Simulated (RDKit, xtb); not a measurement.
System: ethane, C$_{2}$H$_{6}$, charge 0, multiplicity 1. SMILES: CC

Atoms: C1, C2, H3, H4, H5, H6, H7, H8. Bonds: C1-C2, C1-H3, C1-H4, C1-H5, C2-H6, C2-H7, C2-H8.

Optimised bond lengths (Å) and angles (degrees) at several levels: GFN-FF with xtb; MMFF94 with RDKit; UFF with RDKit; GFN1-xTB with xtb; GFN2-xTB with xtb.

| coordinate | GFN-FF | MMFF94 | UFF | GFN1-xTB | GFN2-xTB |
|---|---|---|---|---|---|
| C1-C2 | 1.512 | 1.512 | ? | 1.525 | 1.521 |
| C1-H3 | 1.093 | 1.094 | ? | 1.091 | 1.088 |
| C2-C1-H3 | 111.8 | 110.6 | ? | 110.4 | 110.6 |
| H3-C1-H4 | 107.1 | 108.4 | ? | 108.5 | 108.3 |

Task: Complete the blanks.

Result: 
- C1-C2, UFF: 1.519
- C1-H3, UFF: 1.110
- C2-C1-H3, UFF: 109.8
- H3-C1-H4, UFF: 109.1
